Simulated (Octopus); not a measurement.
# CHF2 (difluoromethyl radical), step by step, part 4 of 4

Octopus 16.4. Earlier steps stand in the parts before.

## 5. Energy and gradient at UPZ81 LDA (scalar, in the pseudopotentials, pseudodojo_pbesol potentials, box margin 4 angstrom, extra states 0, grid spacing 0.117 angstrom, mix field default) (run 8)

Input file geometry.xyz:

```xyz
4

F     -1.208200     0.264625    -0.141700
C      0.038600     0.063425     0.244400
F      0.433100    -1.166775    -0.029600
H      0.736500     0.838725    -0.073100
```

Launch:

```sh
$ OMP_NUM_THREADS=1 octopus > gs.log
```

Log:

```text
Version                : 16.4
************************** Calculation Mode **************************
Input: [CalculationMode = gs]
Input: [SpinComponents = polarized]
******************************* Space ********************************
Octopus will run in 3 dimension(s).
Octopus will treat the system as periodic in 0 dimension(s).
Input: [AllElectronType = no]
Input: [PseudopotentialSet = pseudodojo_pbesol]
Reading Coordinates from geometry.xyz
****************************** Species *******************************
  Species 'F'
    type             : pseudopotential
    file format      : UPF2
    valence charge   : 7.0
    atomic number    :   9
    form on file     : kleinman-bylander
    lmax             : 2
    llocal           : -1
    projectors per l : 2
    total projectors : 6
    application form : kleinman-bylander
    orbitals         :  4
    bound orbitals   :  4
  Species 'C'
    type             : pseudopotential
    file format      : UPF2
    valence charge   : 4.0
    atomic number    :   6
    form on file     : kleinman-bylander
    lmax             : 1
    llocal           : -1
    projectors per l : 2
    total projectors : 4
    application form : kleinman-bylander
    orbitals         :  4
    bound orbitals   :  4
  Species 'H'
    type             : pseudopotential
    file format      : UPF2
    valence charge   : 1.0
    atomic number    :   1
    form on file     : kleinman-bylander
    lmax             : 1
    llocal           : -1
    projectors per l : 2
    total projectors : 4
    application form : kleinman-bylander
    orbitals         :  1
    bound orbitals   :  1
***************************** Symmetries *****************************
Symmetry elements : (sigma)
Symmetry group    : Cs
Input: [CurvMethod = curv_affine]
Input: [DerivativesStencil = stencil_star]
Input: [SmearingFunction = semiconducting]
Input: [SymmetrizeDensity = no]
******************************* States *******************************
Total electronic charge  =       19.000
Number of states         =       10
States block-size        =        4
************************** Parallelization ***************************
Info: Octopus will run in *serial*
******************************** Grid ********************************
Simulation Box:
  Type = minimum
  Radius  [A] =   4.000
Main mesh:
  Spacing [A] = ( 0.117, 0.117, 0.117)    volume/point [A^3] =      0.00160
  # inner mesh =     273664
  # total mesh =     351420
  Grid Cutoff [eV] =  2746.951029    Grid Cutoff [Ry] =   201.897194
Input: [StatesPack = yes]
** Warning:
**   The XCFunctional that you selected does not match the one used
**   to generate the pseudopotentials.
Input: [StatesOrthogonalization = cholesky_serial]
**************************** Theory Level ****************************
Input: [TheoryLevel = kohn_sham]
Exchange-correlation:
  Exchange
    Slater exchange (LDA)
  Correlation
    Perdew & Zunger (Modified) (LDA)
****************************** Hartree *******************************
Input: [DressedOrbitals = no]
The chosen Poisson solver is 'interpolating scaling functions'
Input: [FilterPotentials = filter_TS]
Info: Pseudopotential for F
  Radii for localized parts:
    local part     =  1.2 A
    non-local part =  1.2 A
    orbitals       =  3.5 A
Info: Pseudopotential for C
  Radii for localized parts:
    local part     =  1.2 A
    non-local part =  1.0 A
    orbitals       =  4.8 A
Info: Pseudopotential for H
  Radii for localized parts:
    local part     =  1.0 A
    non-local part =  0.8 A
    orbitals       =  4.6 A
Input: [RelativisticCorrection = non_relativistic]
Input: [DFTULevel = dft_u_none]
Input: [MagneticConstrain = 0]
****************** Approximate memory requirements *******************
Mesh
  global  :       2.7 MiB
  local   :      10.7 MiB
  total   :      13.4 MiB
States
  real    :      53.6 MiB (par_kpoints + par_states + par_domains)
  complex :     107.2 MiB (par_kpoints + par_states + par_domains)
Info: Generating external potential
      done.
Input: [InteractionTiming = timing_exact]
Info: Octopus initialization completed.
Info: Starting calculation mode.
Info: Allocating ground state wave-functions
      Block       1 contains       4 states:       1 -       4
      Block       2 contains       4 states:       5 -       8
      Block       3 contains       2 states:       9 -      10
Info: Ground-state allocation done.
Info: Could not find 'restart/gs' directory for restart.
Info: No restart information will be read.
** Warning:
**   Unable to read wavefunctions.
**   Starting from scratch!
**************************** Eigensolver *****************************
Input: [Eigensolver = cg]
Input: [Preconditioner = pre_filter]
Input: [PreconditionerFilterFactor = 0.5000]
Input: [SubspaceDiagonalization = standard]
Input: [MixField = potential] (what to mix during SCF cycles)
Input: [MixingScheme = broyden]
Info: Mixing uses    4 steps and restarts after   20 steps.
Input: [LCAOStart = lcao_states]
Input: [LCAOScaleFactor = 1.000]
Input: [LCAOMaximumOrbitalRadius = 10.58 A]
Info: Double-precision storage for     8 extra orbitals will be allocated.
Input: [GuessMagnetDensity = ferromagnetic]
Info: Unnormalized total charge =     19.002443
Info: Renormalized total charge =     19.000000
Total Magnetic Moment:
 mz =   5.002205
Local Magnetic Moments (sphere radius [A] =   0.545):
 Ion                    mz
   1         F       0.574248
   2         C       0.494285
   3         F       0.575003
   4         H       0.361400
Info: Setting up Hamiltonian.
Info: Performing initial LCAO calculation with     13 orbitals.
Info: Getting Hamiltonian matrix elements.
Eigenvalues [eV]
 #st  Spin   Eigenvalue      Occupation
   1   up   -34.609560       1.000000
   1   dn   -32.805814       1.000000
   2   up   -33.204678       1.000000
   2   dn   -31.467651       1.000000
   3   up   -19.542424       1.000000
   3   dn   -17.296915       1.000000
   4   up   -16.383077       1.000000
   4   dn   -14.566039       1.000000
   5   up   -16.199588       1.000000
   5   dn   -13.964046       1.000000
   6   up   -14.799433       1.000000
   6   dn   -13.137850       1.000000
   7   up   -13.221060       1.000000
   7   dn   -11.627152       1.000000
   8   up   -12.789751       1.000000
   8   dn   -11.177758       1.000000
   9   up   -12.590763       1.000000
   9   dn   -10.146996       1.000000
  10   up    -6.483435       1.000000
  10   dn    -4.025971       0.000000
Info: Ground-state restart information will be written to 'restart/gs'.
Info: SCF using real wavefunctions.
Info: Starting SCF iteration.
*********************** SCF CYCLE ITER #    1 ************************
 etot  = -1.55699010E+03 abs_ev   =  6.18E+00 rel_ev   =  1.80E-02
 ediff =        5.72E+01 abs_dens =  4.20E+00 rel_dens =  2.21E-01
Converged eigenvectors: 0
#  State  Spin  Eigenvalue [eV]  Occupation    Error
      1    up      -34.879175    1.000000   ( 7.6E-02)
      2    up      -33.434686    1.000000   ( 5.1E-02)
      1    dn      -33.019672    1.000000   ( 6.8E-02)
      2    dn      -31.654671    1.000000   ( 4.8E-02)
      3    up      -20.234611    1.000000   ( 9.9E-02)
      3    dn      -17.735354    1.000000   ( 9.5E-02)
      4    up      -17.002993    1.000000   ( 1.1E-01)
      5    up      -16.877118    1.000000   ( 9.2E-02)
  [output of 2 eigenvalues skipped: maximum error = 7.8E-02]
      5    dn      -14.419186    1.000000   ( 7.7E-02)
      7    up      -13.338024    1.000000   ( 3.8E-02)
      6    dn      -13.308725    1.000000   ( 4.3E-02)
      8    up      -13.006576    1.000000   ( 7.3E-02)
      9    up      -12.883261    1.000000   ( 3.5E-02)
      7    dn      -11.730550    1.000000   ( 3.5E-02)
      8    dn      -11.261458    1.000000   ( 3.6E-02)
      9    dn      -10.588070    1.000000   ( 7.1E-02)
     10    up       -6.758613    1.000000   ( 6.5E-02)
     10    dn       -4.282250    0.000000   ( 6.3E-02)
                                                               ^
Total Magnetic Moment:
 mz =   1.000000
Local Magnetic Moments (sphere radius [A] =   0.545):
 Ion                    mz
   1         F       0.086222
   2         C       0.212247
   3         F       0.085730
   4         H       0.066539
*********************** SCF CYCLE ITER #    2 ************************
 etot  = -1.53754727E+03 abs_ev   =  1.40E+01 rel_ev   =  4.26E-02
 ediff =        7.15E-01 abs_dens =  5.66E-01 rel_dens =  2.98E-02
Converged eigenvectors: 0
#  State  Spin  Eigenvalue [eV]  Occupation    Error
      1    dn      -33.565120    1.000000   ( 1.6E-02)
      1    up      -33.007561    1.000000   ( 1.2E-02)
      2    dn      -32.046469    1.000000   ( 1.2E-02)
      2    up      -31.476125    1.000000   ( 1.0E-02)
      3    dn      -18.585117    1.000000   ( 2.9E-02)
      3    up      -18.056848    1.000000   ( 2.4E-02)
      4    dn      -15.534627    1.000000   ( 5.1E-02)
      5    dn      -15.478394    1.000000   ( 1.6E-02)
  [output of 2 eigenvalues skipped: maximum error = 1.9E-02]
      6    dn      -13.537116    1.000000   ( 1.2E-02)
      6    up      -13.504294    1.000000   ( 1.3E-02)
      7    dn      -11.851392    1.000000   ( 1.0E-02)
      7    up      -11.512435    1.000000   ( 1.1E-02)
      8    dn      -11.505259    1.000000   ( 2.1E-02)
      9    dn      -11.494976    1.000000   ( 1.1E-02)
      8    up      -10.887717    1.000000   ( 1.1E-02)
      9    up      -10.763338    1.000000   ( 1.5E-02)
     10    up       -5.700916    1.000000   ( 1.9E-02)
     10    dn       -4.560037    0.000000   ( 1.9E-02)
                                                                  ^
Total Magnetic Moment:
 mz =   1.000000
Local Magnetic Moments (sphere radius [A] =   0.545):
 Ion                    mz
   1         F       0.067416
   2         C       0.216948
   3         F       0.066920
   4         H       0.008724
[eigenvalue tables of the cycles between left out]
*********************** SCF CYCLE ITER #    3 ************************
 etot  = -1.52487782E+03 abs_ev   =  6.54E+00 rel_ev   =  2.03E-02
 ediff =        4.66E-01 abs_dens =  1.51E-01 rel_dens =  7.95E-03
*********************** SCF CYCLE ITER #    4 ************************
 etot  = -1.51086774E+03 abs_ev   =  8.37E+00 rel_ev   =  2.67E-02
 ediff =        5.15E-01 abs_dens =  1.52E-01 rel_dens =  8.00E-03
*********************** SCF CYCLE ITER #    5 ************************
 etot  = -1.50923789E+03 abs_ev   =  4.98E-01 rel_ev   =  1.59E-03
 ediff =        5.99E-02 abs_dens =  3.34E-02 rel_dens =  1.76E-03
*********************** SCF CYCLE ITER #    6 ************************
 etot  = -1.51098809E+03 abs_ev   =  1.05E+00 rel_ev   =  3.34E-03
 ediff =        6.43E-02 abs_dens =  3.48E-02 rel_dens =  1.83E-03
*********************** SCF CYCLE ITER #    7 ************************
 etot  = -1.51179253E+03 abs_ev   =  2.59E-01 rel_ev   =  8.26E-04
 ediff =        2.96E-02 abs_dens =  1.49E-02 rel_dens =  7.84E-04
*********************** SCF CYCLE ITER #    8 ************************
 etot  = -1.51147377E+03 abs_ev   =  2.25E-01 rel_ev   =  7.17E-04
 ediff =        1.17E-02 abs_dens =  5.60E-03 rel_dens =  2.95E-04
*********************** SCF CYCLE ITER #    9 ************************
 etot  = -1.51130547E+03 abs_ev   =  7.38E-02 rel_ev   =  2.35E-04
 ediff =        6.19E-03 abs_dens =  2.88E-03 rel_dens =  1.51E-04
*********************** SCF CYCLE ITER #   10 ************************
 etot  = -1.51137283E+03 abs_ev   =  6.02E-02 rel_ev   =  1.92E-04
 ediff =        2.48E-03 abs_dens =  1.03E-03 rel_dens =  5.45E-05
*********************** SCF CYCLE ITER #   11 ************************
 etot  = -1.51138882E+03 abs_ev   =  2.03E-02 rel_ev   =  6.48E-05
 ediff =        5.88E-04 abs_dens =  5.94E-04 rel_dens =  3.13E-05
*********************** SCF CYCLE ITER #   12 ************************
 etot  = -1.51138149E+03 abs_ev   =  3.84E-03 rel_ev   =  1.22E-05
 ediff =        2.70E-04 abs_dens =  3.57E-04 rel_dens =  1.88E-05
*********************** SCF CYCLE ITER #   13 ************************
 etot  = -1.51138152E+03 abs_ev   =  1.11E-03 rel_ev   =  3.55E-06
 ediff =        1.30E-06 abs_dens =  1.45E-04 rel_dens =  7.65E-06
*********************** SCF CYCLE ITER #   14 ************************
 etot  = -1.51138326E+03 abs_ev   =  1.37E-03 rel_ev   =  4.36E-06
 ediff =        6.39E-05 abs_dens =  6.12E-05 rel_dens =  3.22E-06
*********************** SCF CYCLE ITER #   15 ************************
 etot  = -1.51138309E+03 abs_ev   =  3.37E-04 rel_ev   =  1.07E-06
 ediff =        6.35E-06 abs_dens =  3.47E-05 rel_dens =  1.82E-06
*********************** SCF CYCLE ITER #   16 ************************
 etot  = -1.51138278E+03 abs_ev   =  2.73E-04 rel_ev   =  8.69E-07
 ediff =        1.13E-05 abs_dens =  1.39E-05 rel_dens =  7.32E-07
Converged eigenvectors: 0
#  State  Spin  Eigenvalue [eV]  Occupation    Error
      1    up      -32.764683    1.000000   ( 1.0E-06)
      1    dn      -32.537298    1.000000   ( 9.7E-07)
      2    up      -31.193871    1.000000   ( 4.9E-06)
      2    dn      -30.998056    1.000000   ( 3.1E-06)
      3    up      -17.604236    1.000000   ( 1.2E-06)
      3    dn      -17.191759    1.000000   ( 5.7E-07)
      4    up      -14.593380    1.000000   ( 5.2E-06)
      5    up      -14.406039    1.000000   ( 9.8E-07)
  [output of 2 eigenvalues skipped: maximum error = 3.4E-06]
      6    up      -13.091493    1.000000   ( 2.0E-06)
      6    dn      -12.536777    1.000000   ( 3.5E-06)
      7    up      -11.122734    1.000000   ( 4.1E-06)
      7    dn      -10.825378    1.000000   ( 9.0E-07)
      8    up      -10.536020    1.000000   ( 4.5E-06)
      8    dn      -10.425915    1.000000   ( 2.3E-06)
      9    up      -10.378182    1.000000   ( 6.4E-06)
      9    dn      -10.143655    1.000000   ( 7.0E-06)
     10    up       -5.067341    1.000000   ( 9.5E-07)
     10    dn       -3.462093    0.000000   ( 1.3E-06)
                                                                 ^
Total Magnetic Moment:
 mz =   1.000000
Local Magnetic Moments (sphere radius [A] =   0.545):
 Ion                    mz
   1         F       0.072197
   2         C       0.207504
   3         F       0.071734
   4         H       0.021790
*********************** SCF CYCLE ITER #   17 ************************
 etot  = -1.51138232E+03 abs_ev   =  3.32E-04 rel_ev   =  1.06E-06
 ediff =        1.69E-05 abs_dens =  8.69E-06 rel_dens =  4.57E-07
Converged eigenvectors: 0
#  State  Spin  Eigenvalue [eV]  Occupation    Error
      1    up      -32.764660    1.000000   ( 8.1E-07)
      1    dn      -32.537283    1.000000   ( 7.5E-07)
      2    up      -31.193850    1.000000   ( 9.2E-07)
      2    dn      -30.998042    1.000000   ( 2.4E-06)
      3    up      -17.604217    1.000000   ( 4.0E-07)
      3    dn      -17.191750    1.000000   ( 3.4E-07)
      4    up      -14.593366    1.000000   ( 2.4E-06)
      5    up      -14.406012    1.000000   ( 5.0E-07)
  [output of 2 eigenvalues skipped: maximum error = 2.4E-06]
      6    up      -13.091473    1.000000   ( 1.6E-06)
      6    dn      -12.536760    1.000000   ( 2.5E-06)
      7    up      -11.122713    1.000000   ( 2.2E-06)
      7    dn      -10.825361    1.000000   ( 8.0E-07)
      8    up      -10.535996    1.000000   ( 5.1E-07)
      8    dn      -10.425901    1.000000   ( 2.0E-06)
      9    up      -10.378157    1.000000   ( 4.9E-06)
      9    dn      -10.143640    1.000000   ( 3.2E-06)
     10    up       -5.067326    1.000000   ( 5.2E-07)
     10    dn       -3.462069    0.000000   ( 5.5E-07)
                                                                 ^
Total Magnetic Moment:
 mz =   1.000000
Local Magnetic Moments (sphere radius [A] =   0.545):
 Ion                    mz
   1         F       0.072196
   2         C       0.207503
   3         F       0.071733
   4         H       0.021789
Info: SCF converged in   17 iterations
** Warning:
**   Some of the states are not fully converged!
Info: Number of matrix-vector products:       5318
Octopus emitted 3 warnings.
```

It took 56 s on 1 thread of Intel Xeon 6975P-C (Granite Rapids), shared host; peak memory 0.31 GiB.

## 6. All runs side by side

```tsv
run	level	grid spacing	sweep point	energy (Eh)	dipole moment (D)	HOMO energy (eV)	wall time
4	UPZ81 LDA (scalar, in the pseudopotentials, pseudodojo_pbesol potentials, box margin 4 angstrom, extra states 0, grid spacing 0.195 angstrom, mix field default)	0.195	4	-55.654562	1.24	-5.11	8.4 s
5	UPZ81 LDA (scalar, in the pseudopotentials, pseudodojo_pbesol potentials, box margin 4 angstrom, extra states 0, grid spacing 0.172 angstrom, mix field default)	0.172	5	-55.573489	1.23	-5.08	13 s
6	UPZ81 LDA (scalar, in the pseudopotentials, pseudodojo_pbesol potentials, box margin 4 angstrom, extra states 0, grid spacing 0.15 angstrom, mix field default)	0.15	6	-55.553748	1.23	-5.07	22 s
7	UPZ81 LDA (scalar, in the pseudopotentials, pseudodojo_pbesol potentials, box margin 4 angstrom, extra states 0, grid spacing 0.132 angstrom, mix field default)	0.132	7	-55.545693	1.23	-5.07	36 s
8	UPZ81 LDA (scalar, in the pseudopotentials, pseudodojo_pbesol potentials, box margin 4 angstrom, extra states 0, grid spacing 0.117 angstrom, mix field default)	0.117	8	-55.542276	1.22	-5.07	56 s
```

Convergence of the total energy of doublet CHF2 with the grid spacing, against the last point:

```tsv
grid spacing	from the last (mEh)	wall time
0.195 Å	-112.286	8.4 s
0.172 Å	-31.214	13 s
0.15 Å	-11.472	22 s
0.132 Å	-3.418	36 s
0.117 Å	+0.000	56 s
```

Convergence of the dipole moment of doublet CHF2 with the grid spacing, against the last point:

```tsv
grid spacing	from the last (D)	wall time
0.195 Å	+0.0163	8.4 s
0.172 Å	+0.0041	13 s
0.15 Å	+0.0013	22 s
0.132 Å	+0.0007	36 s
0.117 Å	+0.0000	56 s
```

## 7. Results

The summary covers parts 1 to 4.

| quantity | value |
| --- | --- |
| run 8, UPZ81 LDA: total energy | -55.54228 Eh |
| run 8, UPZ81 LDA: dipole moment | 1.22 D |
| run 8, UPZ81 LDA: HOMO energy (highest over α and β) | -5.07 eV |
| run 8, UPZ81 LDA: largest force on an atom | 0.535 eV/Å |

For the total energy of doublet CHF2 to stay within 10 mEh of the last point, 0.132 Å is the first point of the series from which all later ones do (36 s against 56 s). For the dipole moment of doublet CHF2 to stay within 0.01 D of the last point, 0.172 Å is the first point of the series from which all later ones do (13 s against 56 s). Over the runs the total energy spans 3.055 eV. All runs together took 2.3 min, the longest 56 s.
